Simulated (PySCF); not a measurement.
# UMP2/6-31G(d) (spherical functions, max memory mb 40) run of CH4BS (SMILES C[B]S)

What is the vertical ionisation energy of CH4BS at UMP2/6-31G* (spherical functions, max memory mb 40)? The job is set up through a Python script.

The results are computed with PySCF 2.14.0.

### Step 1. The system as given

CH4BS has 7 atoms, charge 0, and is taken as a doublet. As SMILES, `C[B]S`. The shape is that of a PBE0-D4/def2-TZVP optimisation. This is one conformer, not always the lowest.

Bond lengths: C1–B2 1.547 Å, B2–S3 1.759 Å, C1–H4 1.095 Å, C1–H5 1.095 Å, C1–H6 1.095 Å, S3–H7 1.346 Å. Angles: C1–B2–S3 128.0°, B2–C1–H4 109.7°, B2–C1–H5 114.7°, B2–C1–H6 109.7°, B2–S3–H7 99.1°, H4–C1–H5 108.3°, H4–C1–H6 105.7°, H5–C1–H6 108.3°.

### Step 2. A single-point energy at UMP2/6-31G(d) (spherical functions, max memory mb 40)

The input, input.py:

```python
from pyscf import gto, mp

mol = gto.M(
    atom='''
C     -1.657668     0.858881    -0.302923
B      0.395898    -1.079978     0.455235
S      3.690446    -0.813338     0.100911
H     -2.985389    -0.013984    -1.629133
H     -0.931446     2.597618    -1.160103
H     -2.780732     1.372508     1.357579
H      4.384732    -3.050018     1.091884
''',
    spin=1,
    verbose=3,
    unit='bohr',
    max_memory=40,
    basis='6-31g*',
)

mf = mol.UHF()
mf.direct_scf_tol = 1e-08
mf.conv_tol = 1e-08
mf.max_cycle = 60
mf.kernel()

pt = mp.MP2(mf, frozen=7).run()
e_final = pt.e_tot
print(f'total energy: {e_final:.8f} hartree')
```

Command:

```
$ OMP_NUM_THREADS=1 python input.py
```

Log:

```text
converged SCF energy = -462.361771331679  <S^2> = 0.75605108  2S+1 = 2.006042
E(UMP2) = -462.668192591227  E_corr = -0.306421259547991
E(SCS-UMP2) = -462.666893868374  E_corr = -0.305122536695601
total energy: -462.66819259 hartree
```

Wall time 3.9 s (1 thread of Arm Neoverse V2, shared host); peak memory 0.13 GiB.

### Step 3. The singlet cation, same level

The input, calc.py:

```python
from pyscf import gto, mp

mol = gto.M(
    atom='''
C   -0.877200   0.454500  -0.160300
B    0.209500  -0.571500   0.240900
S    1.952900  -0.430400   0.053400
H   -1.579800  -0.007400  -0.862100
H   -0.492900   1.374600  -0.613900
H   -1.471500   0.726300   0.718400
H    2.320300  -1.614000   0.577800
''',
    max_memory=40,
    charge=1,
    verbose=3,
    basis='6-31g*',
)

mf = mol.RHF()
mf.max_cycle = 60
mf.conv_tol = 1e-08
mf.direct_scf_tol = 1e-10
mf.kernel()

pt = mp.MP2(mf, frozen=7).run()
energy = pt.e_tot
print(f'total energy: {energy:.8f} hartree')
```

Command:

```
$ OMP_NUM_THREADS=1 python calc.py
```

Log:

```text
converged SCF energy = -462.086132335375

E(RMP2) = -462.398824195313  E_corr = -0.31269185993804
E(SCS-RMP2) = -462.399002377654  E_corr = -0.312870042278652
total energy: -462.39882420 hartree
```

It took 3.3 s on 1 thread of Arm Neoverse V2, shared host; peak memory 0.12 GiB.

### Step 4. Summary of results

Level: UMP2/6-31G* (spherical functions, max memory mb 40), 7 core orbitals frozen.

```
                                                                 quantity          value
                                              doublet CH4BS: total energy  -462.66819 Eh
                      doublet CH4BS: dipole moment (Hartree–Fock density)         0.75 D
doublet CH4BS: HOMO energy (Hartree–Fock orbitals) (highest over α and β)       -8.70 eV
 doublet CH4BS: LUMO energy (Hartree–Fock orbitals) (lowest over α and β)        3.03 eV
               doublet CH4BS: correlation energy (7 core orbitals frozen)     -306.4 mEh
                         doublet CH4BS: ⟨S²⟩ of the reference determinant          0.756
                                             singlet cation: total energy  -462.39882 Eh
                      singlet cation: HOMO energy (Hartree–Fock orbitals)      -17.37 eV
                      singlet cation: LUMO energy (Hartree–Fock orbitals)       -6.17 eV
                    singlet cation: HOMO–LUMO gap (Hartree–Fock orbitals)       11.20 eV
              singlet cation: correlation energy (7 core orbitals frozen)     -312.7 mEh
                       vertical ionisation energy (to the singlet cation)       7.330 eV
```

Removing an electron at fixed nuclei costs 7.33 eV (707 kJ/mol). Only the singlet of the ionised species was computed; a triplet could lie lower. Mulliken charges (doublet CH4BS) of the mean-field density run from -0.71 on C1 to +0.22 on B2; they depend strongly on the basis.
